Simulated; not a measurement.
A nudged elastic band was laid between two geometries of C4H11NO (17 atoms, charge 0, multiplicity 1).

The calculation used RKS PBE-D4/STO-3G.

| Item | Value |
| --- | --- |
| movable images | 9 |
| climbing image | yes |
| spring | 5.0 eV/Å² |
| optimiser | quadratic models (default) |
| start path | through a guess of the saddle point |
| force threshold | 0.03 eV/Å |
| iteration limit | 56 |
| end points | relaxed |

Image 0:

```xyz
17
Properties=species:S:1:pos:R:3
C -0.098 -2.184 -0.376
C 0.987 -1.122 -0.041
C 0.388 0.221 0.543
O 1.392 1.068 1.190
N -0.235 1.018 -0.616
C -1.161 2.069 -0.024
H 0.375 -3.123 -0.723
H -0.775 -1.830 -1.177
H -0.709 -2.414 0.518
H 1.579 -0.884 -0.948
H 1.682 -1.536 0.719
H -0.346 -0.030 1.359
H 1.931 1.368 0.354
H -0.889 0.323 -1.101
H -1.608 2.657 -0.851
H -1.983 1.653 0.606
H -0.550 2.744 0.608
```

Image 10:

```xyz
17
Properties=species:S:1:pos:R:3
C -0.100 -2.163 -0.480
C 0.967 -1.141 0.004
C 0.341 0.191 0.585
O 1.299 0.990 1.353
N -0.163 1.046 -0.590
C -1.119 2.092 -0.039
H 0.386 -3.096 -0.821
H -0.689 -1.760 -1.326
H -0.798 -2.416 0.340
H 1.650 -0.880 -0.831
H 1.577 -1.602 0.808
H -0.466 -0.077 1.322
H 1.916 1.310 0.581
H -0.785 0.385 -1.158
H -1.996 1.670 0.507
H -0.551 2.735 0.664
H -1.488 2.716 -0.879
```

Problem. Which bonds break or form, and what moves?

Solution. No bond is made or broken. The dihedral C3–N5–C6–H15 goes from 179 to -58°. The two ends are copies of one structure, up to a mirror image or an exchange of like atoms.

Problem. Give the energies along the band, and the barrier.

Solution. It converged. The highest image is number 5 of 0 to 10, 12.7 kJ/mol above the ends, which have the same energy within 2 meV. A vibrational analysis at the climbing image gives one clearly imaginary mode, 247i cm⁻¹: a first-order saddle point. Limits of this set-up: minimal basis.

| image | path coordinate (Å) | energy (kJ/mol) | dihedral C3–N5–C6–H15 (°) |
| --- | --- | --- | --- |
| 0 | 0.00 | 0.0 | 179 |
| 1 | 0.40 | 0.6 | -174 |
| 2 | 0.79 | 2.9 | -162 |
| 3 | 1.19 | 6.8 | -148 |
| 4 | 1.59 | 10.8 | -134 |
| 5 | 1.98 | 12.7 | -119 |
| 6 | 2.36 | 11.0 | -105 |
| 7 | 2.73 | 6.9 | -91 |
| 8 | 3.11 | 2.7 | -77 |
| 9 | 3.48 | 0.4 | -65 |
| 10 | 3.86 | 0.0 | -58 |

Problem. What is the geometry of the highest image?

Solution. 
```xyz
17
Properties=species:S:1:pos:R:3
C -0.095 -2.178 -0.467
C 0.971 -1.144 -0.008
C 0.344 0.182 0.587
O 1.301 0.984 1.350
N -0.175 1.031 -0.581
C -1.116 2.117 -0.047
H 0.392 -3.107 -0.817
H -0.708 -1.782 -1.300
H -0.773 -2.436 0.368
H 1.632 -0.876 -0.858
H 1.604 -1.598 0.782
H -0.451 -0.097 1.334
H 1.905 1.320 0.575
H -0.803 0.367 -1.133
H -2.139 2.010 -0.464
H -1.178 2.090 1.061
H -0.730 3.117 -0.340
```

Problem. What are the harmonic wavenumbers there?

Solution. 247i, 76, 88, 203, 245, 268, 318, 425, 487, 526, 725, 841, 912, 971, 1083, 1086, 1109, 1135, 1152, 1175, 1238, 1336, 1348, 1393, 1447, 1507, 1532, 1543, 1560, 1614, 1616, 1649, 1650, 1652, 3171, 3208, 3243, 3272, 3361, 3378, 3386, 3408, 3413, 3463, 3557 cm⁻¹.

The band took 9 iterations and roughly 5 core-minutes.

Time of the run: 5.4 min on 1 thread of Arm Neoverse V1 (shared host), peak memory 0.21 GiB.
